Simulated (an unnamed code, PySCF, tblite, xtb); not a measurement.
Dissociation curve of ClNa, triplet (an excited spin state: the ground state is a singlet).

Levels: GFN2-xTB, 300 K electronic temperature (tblite); FCI = unnamed code with full CI/cc-pVDZ, frozen core; ROHF/cc-pVDZ (unnamed code); ROMP2 = MP2 on ROHF/cc-pVDZ, frozen core run with the unnamed code; ROCCSD = unnamed code with CCSD on ROHF/cc-pVDZ, frozen core; ROCCSD(T) = CCSD(T) on ROHF/cc-pVDZ, frozen core (unnamed code); UHF/cc-pVDZ (unnamed code); UMP2 = MP2 on UHF/cc-pVDZ, frozen core (unnamed code); UCCSD = CCSD on UHF/cc-pVDZ, frozen core (unnamed code); UCCSD(T) = unnamed code with CCSD(T) on UHF/cc-pVDZ, frozen core; ROCCSDT = CCSDT on ROHF/cc-pVDZ, frozen core in the unnamed code; ROCCSDT(Q) = CCSDT(Q)/B on ROHF/cc-pVDZ, frozen core in the unnamed code; UCCSDT = unnamed code with CCSDT on UHF/cc-pVDZ, frozen core; UCCSDT(Q) = CCSDT(Q) on UHF/cc-pVDZ, frozen core in the unnamed code; UKS-PBE0 = unrestricted PBE0/cc-pVDZ (unnamed code); UKS-BLYP = unrestricted BLYP/cc-pVDZ run with the unnamed code; GFN1-xTB (xtb); UKS-B3LYP/6-31G* = PySCF 2.14.0 with unrestricted B3LYP/6-31G*, spherical d; UMP2/6-31G* = PySCF with unrestricted MP2 (frozen core)/6-31G*, spherical d; UHF/LANL2DZ = unrestricted Hartree-Fock/LANL2DZ, with its core potentials past Ne (PySCF).

Minimum and curvature come from a quartic fit to the scan points round the minimum, the wavenumber from the most abundant isotopes. The energy at the longest distance isn't given for restricted levels, nor where a curve turns over.

| method | R at the minimum / Å | force constant / mdyn Å⁻¹ | E(9.15 Å) − E(min) / eV | harmonic wavenumber / cm⁻¹ |
|---|---|---|---|---|
| GFN2-xTB | 5.111 | 0.00515 | 0.015 | 25.1 |
| FCI | 4.628 | 0.00169 | 0.009 | 14.4 |
| ROHF | 5.897 | 0.000938 | — | 10.7 |
| ROMP2 | 5.008 | 0.00136 | — | 12.9 |
| ROCCSD | 4.800 | 0.00143 | — | 13.2 |
| ROCCSD(T) | 4.669 | 0.00162 | — | 14.1 |
| UHF | 5.891 | 0.000943 | 0.003 | 10.7 |
| UMP2 | 5.012 | 0.00137 | 0.007 | 13.0 |
| UCCSD | 4.800 | 0.00143 | 0.008 | 13.2 |
| UCCSD(T) | 4.670 | 0.00162 | 0.009 | 14.1 |
| ROCCSDT | 4.637 | 0.00167 | — | 14.3 |
| ROCCSDT(Q) | 4.629 | 0.00168 | — | 14.4 |
| UCCSDT | 4.637 | 0.00168 | 0.009 | 14.3 |
| UCCSDT(Q) | 4.629 | 0.00169 | 0.009 | 14.4 |
| UKS-PBE0 | 3.986 | 0.00625 | 0.021 | 27.7 |
| UKS-BLYP | 3.993 | 0.00544 | 0.018 | 25.8 |
| GFN1-xTB | 5.182 | 0.00325 | 0.011 | 19.9 |
| UKS-B3LYP/6-31G* | 4.749 | 0.00127 | 0.005 | 12.5 |
| UMP2/6-31G* | 5.700 | 0.000873 | 0.004 | 10.3 |
| UHF/LANL2DZ | 6.098 | 0.000787 | 0.003 | 9.82 |

A dash marks a restricted level, for which the energy at the longest distance isn't given.

The well is very shallow (0.009 eV with FCI), so small energy differences between levels move the minimum a long way. The scan points lie far apart there, so the fitted curvatures are rough. No counterpoise correction was applied, and basis-set superposition can be a large part of so weak a binding.
